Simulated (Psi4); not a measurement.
# HF/def2-SVPD run of Si2H6O (disilanol)

Aim: the vertical ionisation energy of Si2H6O (disilanol) at HF/def2-SVPD, from 2 runs. 

The results are computed with Psi4 1.11.

2 further runs of the same task are left out: 2 set aside as unsound or not needed.

### 1 The structure to begin with

The species is Si2H6O (9 atoms), meant as a singlet with charge 0. As SMILES, `O[SiH2][SiH3]`. Geometry: relaxed at PBE0-D4/def2-TZVP. This is one conformer, not always the lowest.

Bond lengths: O1–Si2 1.654 Å, Si2–Si3 2.347 Å, O1–H4 0.958 Å, Si2–H5 1.493 Å, Si2–H6 1.484 Å, Si3–H7 1.489 Å, Si3–H8 1.491 Å, Si3–H9 1.488 Å. Some angles: O1–Si2–Si3 112.4°, O1–Si2–H5 111.3°, O1–Si2–H6 105.5°, Si3–Si2–H5 108.5°, Si3–Si2–H6 110.6°, Si2–O1–H4 117.6°, Si2–Si3–H7 110.0°, Si2–Si3–H8 110.1°, Si2–Si3–H9 111.4°, H5–Si2–H6 108.5°.

### 2 Energy and forces at HF/def2-SVPD

calc.inp

```
memory 1.6 GB

molecule {
  0 1
  O
  Si 1 r2
  Si 2 r3 1 a3
  H 1 r4 2 a4 3 d4
  H 2 r5 1 a5 4 d5
  H 2 r6 5 a6 1 d6
  H 3 r7 2 a7 6 d7
  H 3 r8 7 a8 2 d8
  H 3 r9 7 a9 8 d9

  r2 = 1.653947
  r3 = 2.347474
  a3 = 112.41706
  r4 = 0.958001
  a4 = 117.59356
  d4 = -58.78875
  r5 = 1.492659
  a5 = 111.28779
  d5 = 63.10202
  r6 = 1.483975
  a6 = 108.50475
  d6 = -115.60306
  r7 = 1.489006
  a7 = 109.99953
  d7 = -64.61365
  r8 = 1.490547
  a8 = 108.25941
  d8 = 120.33094
  r9 = 1.487863
  a9 = 108.81335
  d9 = 117.36334
  symmetry c1
}

set {
  basis         def2-SVPD
  reference     rhf
  puream        true
  e_convergence 1e-09
  d_convergence 1e-08
  scf_type      pk
}

energy_value = gradient("hf")
```

The run is started by

```bash
$ psi4 -n 1 calc.inp calc.out
```

calc.out:

```text
[...]
  Running in c1 symmetry.
[...]
  Nuclear repulsion =  152.934887160094149
[...]
  Multiplicity = 1
[...]
  Nalpha       = 21
  Nbeta        = 21
[...]
    Number of basis functions: 119
[...]
   @RHF iter   1:  -655.91164783407362   -7.40073e-01   3.73039e-03 DIIS/ADIIS
[...]
   @RHF iter  10:  -656.01789471127233   -2.42153e-11   7.95387e-09 DIIS
[...]
    Orbital Energies [Eh]
    ---------------------
    Doubly Occupied:
       1A    -68.785846     2A    -68.754007     3A    -20.567251
       4A     -6.149990     5A     -6.124675     6A     -4.261374
       7A     -4.260329     8A     -4.260143     9A     -4.234811
      10A     -4.234753    11A     -4.234664    12A     -1.331872
      13A     -0.772389    14A     -0.718065    15A     -0.629523
      16A     -0.562544    17A     -0.549683    18A     -0.490694
      19A     -0.485170    20A     -0.463867    21A     -0.394901
[...]
  @RHF Final Energy:  -656.01789471127233
   => Energetics <=
    Nuclear Repulsion Energy =            152.9348871600941493
    One-Electron Energy =               -1213.3724556839795241
    Two-Electron Energy =                 404.4196738126129844
    Total Energy =                       -656.0178947112724472
[...]
 Multipole Moments:
 ------------------------------------------------------------------------------------
     Multipole            Electronic (a.u.)      Nuclear  (a.u.)        Total (a.u.)
 ------------------------------------------------------------------------------------
 L = 1.  Multiply by 2.5417464519 to convert [e a0] to [Debye]
 Dipole X            :         -0.1687754            0.6119625            0.4431871
 Dipole Y            :          1.3719263           -1.6200733           -0.2481470
 Dipole Z            :         -1.9352310            1.9529789            0.0177479
 Magnitude           :                                                    0.5082389
[...]
  -Total Gradient:
     Atom            X                  Y                   Z
    ------   -----------------  -----------------  -----------------
       1       -0.016706834373     0.009860932809     0.015985493224
       2        0.003004440752    -0.008548272907    -0.010561238656
       3       -0.000083719796     0.007178257625    -0.002506043736
       4        0.013969379685    -0.008683813117    -0.005108824192
       5        0.001352578797     0.000863197224     0.001686361554
       6       -0.001520656280     0.000799428391    -0.000097312240
       7        0.000097366151    -0.000152358583     0.001289136361
       8        0.000818383672    -0.000530008131    -0.000335245912
       9       -0.000930938609    -0.000787363320    -0.000352326403
[...]
```

Run time: 6.9 s. Hardware: 1 thread of Intel Xeon 6975P-C (Granite Rapids), shared host; peak memory 0.56 GiB.

### 3 The doublet cation: the energy at UHF/def2-SVPD

calc.inp

```
memory 1600 MB

molecule {
  1 2
  O     -1.609000     1.039900    -0.762000
  Si     0.004800     0.933100    -0.415900
  Si     0.544200    -1.038400     0.738600
  H     -1.996600     0.341400    -1.290800
  H      0.830600     0.994500    -1.657800
  H      0.311400     2.125200     0.413000
  H      2.012900    -1.104800     0.974500
  H      0.146200    -2.228200    -0.066200
  H     -0.156000    -1.109100     2.049500
  units angstrom
  symmetry c1
  no_reorient
  no_com
}

set basis def2-SVPD
set reference uhf
set puream true
set e_convergence 1e-09
set d_convergence 1e-08
set scf_type pk
set maxiter 100

e_tot, wfn = energy('scf', return_wfn=True)
oeprop(wfn, 'WIBERG_LOWDIN_INDICES', 'QUADRUPOLE', 'LOWDIN_CHARGES', title='SCF')
```

The run is started by

```bash
$ psi4 -i calc.inp -o calc.out -n 1
```

calc.out:

```text
[...]
  Running in c1 symmetry.
[...]
  Nuclear repulsion =  152.934873374031042
[...]
  Multiplicity = 2
[...]
  Nalpha       = 21
  Nbeta        = 20
[...]
    Number of basis functions: 119
[...]
   @UHF iter   1:  -655.53730574679662   -3.65733e-01   3.72927e-03 DIIS/ADIIS
[...]
   @UHF iter  17:  -655.66390579141682   -9.43601e-12   7.07094e-09 DIIS
[...]
   @S^2 Observed:                7.639008850E-01
[...]
    Orbital Energies [Eh]
    ---------------------
    Alpha Occupied:
       1A    -69.042340     2A    -69.014795     3A    -20.797292
       4A     -6.407557     5A     -6.386112     6A     -4.523629
       7A     -4.516040     8A     -4.514866     9A     -4.502647
      10A     -4.493069    11A     -4.492998    12A     -1.556875
      13A     -1.031604    14A     -0.953084    15A     -0.862249
      16A     -0.792555    17A     -0.779355    18A     -0.718150
      19A     -0.709464    20A     -0.691829    21A     -0.684694
    Alpha Virtual:
      22A     -0.116054    23A     -0.092609    24A     -0.075367
      25A     -0.068676    26A     -0.043151    27A     -0.028941
[...]
  @UHF Final Energy:  -655.66390579141682
   => Energetics <=
    Nuclear Repulsion Energy =            152.9348733740310422
    One-Electron Energy =               -1203.2538131869664539
    Two-Electron Energy =                 394.6550340215186452
    Total Energy =                       -655.6639057914168234
  UHF NO Occupations:
  HONO-2 :   19  A 1.9984922
  HONO-1 :   20  A 1.9965168
[...]
 Multipole Moments:
 ------------------------------------------------------------------------------------
     Multipole            Electronic (a.u.)      Nuclear  (a.u.)        Total (a.u.)
 ------------------------------------------------------------------------------------
 L = 1.  Multiply by 2.5417464519 to convert [e a0] to [Debye]
 Dipole X            :          8.0837847           -7.6297692            0.4540155
 Dipole Y            :        -11.5715405           11.0813540           -0.4901865
 Dipole Z            :          2.0913636           -2.1845234           -0.0931598
 Magnitude           :                                                    0.6746048
 L = 2.  Multiply by 1.3450342976 to convert [e a0^2] to [Debye ang]
 Quadrupole XX       :       -141.9820069          120.4458611          -21.5361459
 Quadrupole XY       :         82.2588122          -81.4369401            0.8218722
[...]
```

It took 4.8 s on 1 thread of Intel Xeon 6975P-C (Granite Rapids), shared host; peak memory 0.57 GiB.

### 4 Results

At HF/def2-SVPD:

| quantity | value |
| --- | --- |
| singlet Si2H6O: total energy | -656.01789 Eh |
| singlet Si2H6O: dipole moment | 1.29 D |
| singlet Si2H6O: HOMO energy | -10.75 eV |
| singlet Si2H6O: LUMO energy | 2.10 eV |
| singlet Si2H6O: HOMO–LUMO gap | 12.85 eV |
| singlet Si2H6O: largest force on an atom | 1.293 eV/Å |
| doublet cation: total energy | -655.66391 Eh |
| doublet cation: HOMO energy (highest over α and β) | -18.16 eV |
| doublet cation: LUMO energy (lowest over α and β) | -8.55 eV |
| doublet cation: ⟨S²⟩ | 0.764 |
| vertical ionisation energy (to the doublet cation) | 9.633 eV |

**Reading.** The vertical ionisation energy comes to 9.63 eV (222 kcal/mol). The largest force (singlet Si2H6O) is 1.29 eV/Å: the shape isn't a stationary point for this species at this level. The negative HOMO energy of the first species, 10.75 eV, lies 1.11 eV above that difference.
